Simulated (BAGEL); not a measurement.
# CH8AlN (Al(NH2Me)H3) at B3LYP/cc-pVDZ (density fitting with qzvpp-jkfit)

What is the energy change on altering one bond length of CH8AlN (Al(NH2Me)H3) at B3LYP/cc-pVDZ (density fitting with qzvpp-jkfit)? 

The results are computed with BAGEL 1.2.2.

## (1) The structure to begin with

CH8AlN: 11 atoms, total charge 0, spin state singlet. As SMILES, `[H][Al]([H])([H])<-[NH2]C`. The shape comes from GFN2-xTB, which is rough for such elements, and wasn't checked as a minimum.

Bond lengths: Al1–N2 2.045 Å, N2–C3 1.462 Å, N2–H4 1.019 Å, N2–H5 1.019 Å, C3–H6 1.093 Å, C3–H7 1.089 Å, C3–H8 1.089 Å, Al1–H9 1.571 Å, Al1–H10 1.571 Å, Al1–H11 1.573 Å. Some angles: Al1–N2–C3 111.7°, Al1–N2–H4 109.2°, Al1–N2–H5 108.8°, C3–N2–H4 110.2°, C3–N2–H5 110.2°, N2–Al1–H9 98.8°, N2–Al1–H10 98.6°, N2–Al1–H11 95.9°, N2–C3–H6 112.8°, N2–C3–H7 108.6°.

## (2) A single-point energy at B3LYP/cc-pVDZ (density fitting with qzvpp-jkfit)

Input file job.json:

```json
{ "bagel" : [

{
  "title" : "molecule",
  "basis" : "cc-pvdz.json",
  "df_basis" : "qzvpp-jkfit",
  "angstrom" : "true",
  "geometry" : [
    { "atom" : "Al", "xyz" : [      -0.228910,      -0.372980,      -1.548970 ] },
    { "atom" : "N", "xyz" : [      -0.260040,      -0.444740,       0.494120 ] },
    { "atom" : "C", "xyz" : [       0.423760,       0.704220,       1.085500 ] },
    { "atom" : "H", "xyz" : [       0.174980,      -1.312080,       0.805550 ] },
    { "atom" : "H", "xyz" : [      -1.229600,      -0.476370,       0.806520 ] },
    { "atom" : "H", "xyz" : [       0.415960,       0.684390,       2.178010 ] },
    { "atom" : "H", "xyz" : [       1.452320,       0.716430,       0.729140 ] },
    { "atom" : "H", "xyz" : [      -0.060530,       1.613900,       0.734530 ] },
    { "atom" : "H", "xyz" : [       1.327020,      -0.388720,      -1.766180 ] },
    { "atom" : "H", "xyz" : [      -0.989030,       0.987290,      -1.747500 ] },
    { "atom" : "H", "xyz" : [      -1.025930,      -1.711340,      -1.770740 ] }
  ]
},

{
  "title" : "ks",
  "xc_func" : "b3lyp"
},

{
  "title" : "print",
  "file" : "orbitals.molden",
  "orbitals" : "true"
}

]}
```

The basis set cc-pVDZ is read from a file made from the Basis Set Exchange's data (not shown).

The run is started by

```sh
$ BAGEL_NUM_THREADS=1 BAGEL job.json > job.out
```

The program printed:

```text
* using 1 threads per process

  ===============================================================
  ===============================================================

  *** Geometry ***

  { "atom" : "Al", "xyz" : [     -0.432577,     -0.704830,     -2.927129 ] },
  { "atom" : "N", "xyz" : [     -0.491404,     -0.840437,      0.933751 ] },
  { "atom" : "C", "xyz" : [      0.800790,      1.330783,      2.051298 ] },
  { "atom" : "H", "xyz" : [      0.330664,     -2.479472,      1.522269 ] },
  { "atom" : "H", "xyz" : [     -2.323607,     -0.900209,      1.524102 ] },
  { "atom" : "H", "xyz" : [      0.786050,      1.293310,      4.115842 ] },
  { "atom" : "H", "xyz" : [      2.744487,      1.353856,      1.377875 ] },
  { "atom" : "H", "xyz" : [     -0.114385,      3.049829,      1.388061 ] },
  { "atom" : "H", "xyz" : [      2.507704,     -0.734574,     -3.337596 ] },
  { "atom" : "H", "xyz" : [     -1.868996,      1.865708,     -3.302296 ] },
  { "atom" : "H", "xyz" : [     -1.938727,     -3.233964,     -3.346214 ] },

  Number of auxiliary basis functions:      424

  Since a DF basis is specified, we compute 2- and 3-index integrals:
    o Being stored without compression. Storage requirement is 0.025 GB

  Number of basis functions:       86
  Number of electrons      :       34

    * METHOD: MOLECULE                             0.18

  *** Kohn-Sham DFT ***

    * Removing 20280 points whose weight is below 1.00e-10
    * Grid points: 143686

  === Nuclear Repulsion ===
   114.2742620534

       - DIIS with orbital gradients will be used.

  === KS iteration (b3lyp / cc-pvdz.json) ===
      0       -315.55161878          0.10726612           0.42
      1       -297.06931237          0.09059772           0.40
      2       -247.99370333          0.17647075           0.40
      3       -322.20170863          0.10744392           0.40
      4       -327.55427222          0.08731276           0.40
      5       -326.84333827          0.09282006           0.40
      6       -328.52695939          0.08448945           0.40
      7       -297.81703416          0.12263055           0.40
      8       -339.82528578          0.02468927           0.40
      9       -340.11271139          0.00513108           0.40
     10       -340.12191272          0.00215729           0.40
     11       -340.12389536          0.00066809           0.40
     12       -340.12408177          0.00015767           0.40
     13       -340.12409481          0.00004313           0.40
     14       -340.12409619          0.00000646           0.40
     15       -340.12409621          0.00000280           0.41
     16       -340.12409621          0.00000038           0.40
     17       -340.12409621          0.00000010           0.40
     18       -340.12409621          0.00000004           0.40
     19       -340.12409621          0.00000001           0.40
    * SCF iteration converged.

    * Permanent dipole moment:
           (   -0.033254,    -0.038748,    -2.053796) a.u.

    * METHOD: KS                                   8.88

    * METHOD: PRINT                                0.01

  ===============================================================
```

Run time: 9.3 s. Hardware: 1 thread of Arm Neoverse V2, shared host; peak memory 0.54 GiB.

## (3) The distorted shape at the same level

Input file input.json:

```json
{ "bagel": [

{
  "title": "molecule",
  "basis": "cc-pvdz.json",
  "df_basis": "qzvpp-jkfit",
  "angstrom": true,
  "geometry": [
    { "atom": "Al", "xyz": [    0.934560,   -0.335024,   -1.923849 ] },
    { "atom": "N", "xyz": [    0.903430,   -0.406784,    0.119241 ] },
    { "atom": "C", "xyz": [    1.587230,    0.742176,    0.710621 ] },
    { "atom": "H", "xyz": [    1.338450,   -1.274124,    0.430671 ] },
    { "atom": "H", "xyz": [   -1.229600,   -0.476370,    0.806520 ] },
    { "atom": "H", "xyz": [    1.579430,    0.722346,    1.803131 ] },
    { "atom": "H", "xyz": [    2.615790,    0.754386,    0.354261 ] },
    { "atom": "H", "xyz": [    1.102940,    1.651856,    0.359651 ] },
    { "atom": "H", "xyz": [    2.490490,   -0.350764,   -2.141059 ] },
    { "atom": "H", "xyz": [    0.174440,    1.025246,   -2.122379 ] },
    { "atom": "H", "xyz": [    0.137540,   -1.673384,   -2.145619 ] }
  ]
},
{ "title": "ks", "xc_func": "b3lyp" },
{ "title": "print", "file": "orbitals.molden", "orbitals": true }

]}
```

The basis set cc-pVDZ is read from a file made from the Basis Set Exchange's data (not shown).

The run is started by

```sh
$ BAGEL_NUM_THREADS=1 BAGEL input.json > input.out
```

The program printed:

```text
* using 1 threads per process

  ===============================================================
  ===============================================================

  *** Geometry ***

  { "atom" : "Al", "xyz" : [      1.766062,     -0.633104,     -3.635548 ] },
  { "atom" : "N", "xyz" : [      1.707235,     -0.768710,      0.225333 ] },
  { "atom" : "C", "xyz" : [      2.999430,      1.402509,      1.342879 ] },
  { "atom" : "H", "xyz" : [      2.529304,     -2.407745,      0.813850 ] },
  { "atom" : "H", "xyz" : [     -2.323607,     -0.900209,      1.524102 ] },
  { "atom" : "H", "xyz" : [      2.984690,      1.365036,      3.407424 ] },
  { "atom" : "H", "xyz" : [      4.943127,      1.425583,      0.669456 ] },
  { "atom" : "H", "xyz" : [      2.084255,      3.121555,      0.679642 ] },
  { "atom" : "H", "xyz" : [      4.706344,     -0.662848,     -4.046015 ] },
  { "atom" : "H", "xyz" : [      0.329644,      1.937434,     -4.010715 ] },
  { "atom" : "H", "xyz" : [      0.259913,     -3.162237,     -4.054632 ] },

  Number of auxiliary basis functions:      424

  Since a DF basis is specified, we compute 2- and 3-index integrals:
    o Being stored without compression. Storage requirement is 0.025 GB

  Number of basis functions:       86
  Number of electrons      :       34

    * METHOD: MOLECULE                             0.18

  *** Kohn-Sham DFT ***

    * Removing 19092 points whose weight is below 1.00e-10
    * Grid points: 144874

  === Nuclear Repulsion ===
   110.6805041091

       - DIIS with orbital gradients will be used.

  === KS iteration (b3lyp / cc-pvdz.json) ===
      0       -315.72580326          0.09605071           0.41
      1       -302.84373344          0.07384900           0.40
      2       -245.42084834          0.17386215           0.40
      3       -318.68811756          0.10867634           0.41
      4       -322.01213170          0.10255661           0.40
      5       -323.78986430          0.09676940           0.41
      6       -323.35856751          0.09972017           0.41
      7       -302.34815786          0.09562253           0.40
      8       -332.86917522          0.07736217           0.40
      9       -333.97505493          0.07228158           0.41
     10       -334.81258636          0.06796809           0.41
     11       -335.30368070          0.06842015           0.41
     12       -334.96579127          0.07040658           0.41
     13       -301.48915801          0.15263526           0.41
     14       -339.49697083          0.02919001           0.41
     15       -339.81533990          0.01213055           0.41
     16       -339.67236954          0.01813098           0.42
     17       -339.93804486          0.00262895           0.41
     18       -339.93860869          0.00232383           0.41
     19       -339.94246685          0.00041785           0.40
     20       -339.94253953          0.00029408           0.40
     21       -339.94259534          0.00008177           0.40
     22       -339.94260090          0.00000488           0.40
     23       -339.94260092          0.00000126           0.40
     24       -339.94260092          0.00000067           0.40
     25       -339.94260092          0.00000017           0.40
     26       -339.94260092          0.00000007           0.40
     27       -339.94260092          0.00000013           0.40
     28       -339.94260092          0.00000007           0.40
     29       -339.94260092          0.00000001           0.40
    * SCF iteration converged.

    * Permanent dipole moment:
           (   -0.275440,    -0.151053,    -1.899784) a.u.

    * METHOD: KS                                  12.99

    * METHOD: PRINT                                0.01

  ===============================================================
```

Run time: 14 s. Hardware: 1 thread of Arm Neoverse V2, shared host; peak memory 0.54 GiB.

## (4) What came out

At B3LYP/cc-pVDZ (density fitting with qzvpp-jkfit):

```
                                                         quantity          value
                                        first shape: total energy  -340.12410 Eh
                                       first shape: dipole moment         5.22 D
                                         first shape: HOMO energy       -7.16 eV
                                         first shape: LUMO energy        0.08 eV
                                       first shape: HOMO–LUMO gap        7.24 eV
                                    distorted shape: total energy  -339.94260 Eh
                                   distorted shape: dipole moment         4.89 D
                                     distorted shape: HOMO energy       -7.10 eV
                                     distorted shape: LUMO energy       -5.23 eV
                                   distorted shape: HOMO–LUMO gap        1.87 eV
energy change with the N2–H5 bond stretched from 1.019 to 2.242 Å       4.939 eV
```

One bond (distorted shape) is far stretched, which a spin-restricted single reference describes badly; a broken-symmetry solution may lie lower. With the N2–H5 bond stretched from 1.019 to 2.242 Å the energy rises by 4.94 eV (477 kJ/mol). The first shape isn't relaxed at this level, so the change isn't measured from a minimum. A restricted reference can't describe the breaking bond well at this length.
